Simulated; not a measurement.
Input (PBE0/6-31G*):

Input:
```yaml
crystal:
  periodic: [false, false, false]
  atoms:
    - {symbol: S, position_ang: [0.00008847, 0.23160742, -0.44340035]}
    - {symbol: O, position_ang: [-0.00913114, 1.47909038, 0.36871709]}
    - {symbol: C, position_ang: [1.35685821, -0.79445686, 0.19502839]}
    - {symbol: C, position_ang: [-1.34932659, -0.80911957, 0.18682947]}
    - {symbol: H, position_ang: [1.25281814, -0.88687215, 1.27606774]}
    - {symbol: H, position_ang: [-2.27826206, -0.29833962, -0.06004470]}
    - {symbol: H, position_ang: [1.34325030, -1.77162955, -0.28833934]}
    - {symbol: H, position_ang: [2.28168311, -0.27363282, -0.04622945]}
    - {symbol: H, position_ang: [-1.32220226, -1.78607156, -0.29641485]}
    - {symbol: H, position_ang: [-1.25084331, -0.90043755, 1.26848240]}
basis:
  gaussian:
    orbitals: 6-31G*
hamiltonian:
  xc: {name: PBE0}
```

End of the output:

```
WARN dft: RAYON_NUM_THREADS=4 ignored (pool sized by the plan → 4); use --threads N
Functional definition: PBE0
integrals: 0.03 GiB planned
775 factors; integrals over basis functions are off by at most 6.1e-4 eV
mean field: 0.27 GiB planned
mean field evaluation 1: about -15035.9393 eV, gradient 6.3e1 eV
mean field evaluation 2: about -15021.6740 eV, gradient 1.1e2 eV
mean field evaluation 4: about -15043.4910 eV, gradient 4.0e0 eV
mean field evaluation 8: about -15043.8594 eV, gradient 2.4e-1 eV
mean field evaluation 16: about -15043.8596 eV, gradient 1.5e-5 eV
mean field -15043.85956155 eV, -552.8516417928 hartree, gradient 1.5e-5 eV, S^2 0.000000; 0 other end points of the search recorded, 0 dependent functions left out
reference -15043.85957757 eV, -552.8516423813 hartree; 21, 21 occupied and 55, 55 virtual orbitals, 775 factors
Total energy: -15043.85957757 eV, -552.8516423813 hartree
```
